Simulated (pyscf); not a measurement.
Thermochemistry of product channels of O=Hf=O + H₂S on the singlet surface, in kcal/mol, from CCSD(T)/def2-TZVPP + ΔMP2(QZVPP) energies (ideal gas, 1 atm, RRHO with modes under 100 cm⁻¹ raised to 100, one conformer, R ln 2 for chiral ones without a mode under 150 cm⁻¹). Single points on ωB97X-D3(BJ)/def2-SVP structures (PySCF, gas phase). MP2 and CC: frozen core, UHF for open shells. ΔMP2 is the change of the MP2 total energy from the triple- to the quadruple-zeta basis.

```tsv
products	ΔE	ΔH(298 K)	ΔG(298 K)	ΔG(1200 K)
O=HfH–O–SH	-24.7	-24.6	-14.3	+14.5
O=Hf(OH)–SH	…	-83.3	-73.7	…
```

Task: Fill in the missing entries.

Result: 
- O=Hf(OH)–SH, ΔE: -85.8
- O=Hf(OH)–SH, ΔG(1200 K): -47.9

The channel to O=HfH–O–SH turns unfavourable between 298 and 1200 K (ΔG from -14.3 kcal/mol to +14.5 kcal/mol).

In the O=HfH–O–SH minimum the sulfur also binds to Hf, closing a three-membered Hf–O–S ring, so its energies aren't those of an open chain. These are energies of the channels, which say nothing of barriers. O=HfH–O–SH lies 69.0 kcal/mol over its isomer HO–Hf(OH)=S (electronic energy, ωB97M-D3(BJ)/def2-TZVP). O=Hf(OH)–SH lies 10.0 kcal/mol over its isomer HO–Hf(OH)=S (electronic energy, ωB97M-D3(BJ)/def2-TZVP). The CCSD(T) − MP2 part came from the unnamed code, without density fitting, on the same reference. The frozen core leaves the outer d or s,p core shells of the metals and heavy elements correlated in the MP2 and CC values, and def2-TZVPP describes them poorly, which can shift differences by a few kcal/mol. Elements past Kr carry the def2 core potentials, without spin-orbit coupling.
